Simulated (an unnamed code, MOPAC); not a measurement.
Molecule: NH, net charge 0, triplet state. SMILES: [NH]
Structure (B3LYP-D3(BJ)/def2-TZVP (unnamed code) minimum search):
```xyz
2

N      0.0000     0.0000    -0.1302
H      0.0000     0.0000     0.9116
```
Charge 0, spin multiplicity 3.

Wanted: vertical ionisation energy to the doublet, in eV. Terms: six Cartesian d functions in 6-31G* and its kin unless marked 5d; each state is the SCF solution reached for its charge and spin; UHF or UKS for open shells; non-relativistic; spin-orbit terms left out. First-principles rows: single points at B3LYP-D3(BJ) geometries (unnamed code). Semi-empirical rows: differences of heats of formation at the shared geometry for vertical values. The cation's solution is markedly spin-contaminated at HF (⟨S²⟩ = 1.20) and PBE (1.10), where a pure doublet has 0.75, so these two rows give the ionisation energy to a broken-symmetry state and not to a clean doublet. At AM1 ⟨S²⟩ is 0.75.

| species | coefficient | E at HF/6-31G* (unnamed code), Eh | E at PBE/def2-TZVPD (unnamed code), Eh | heat of formation at AM1 (MOPAC), kcal/mol |
|---|---|---|---|---|
| charge 1, doublet | +1 | -54.49415 | -54.66951 | 366.85 |
| charge 0, triplet | -1 | -54.95918 | -55.17244 | 77.95 |

 1 Eh = 27.2114 eV and 1 eV = 23.0605 kcal/mol.

Compute it at each level from the table.


- HF/6-31G*: the sum of coefficient times E is 0.46503 Eh, or 12.654 eV. Result: 12.65 eV.
- PBE/def2-TZVPD: the sum of coefficient times E is 0.50293 Eh, or 13.685 eV. Result: 13.69 eV.
- AM1: the sum of coefficient times heat of formation is 288.90 kcal/mol, or 12.53 eV.
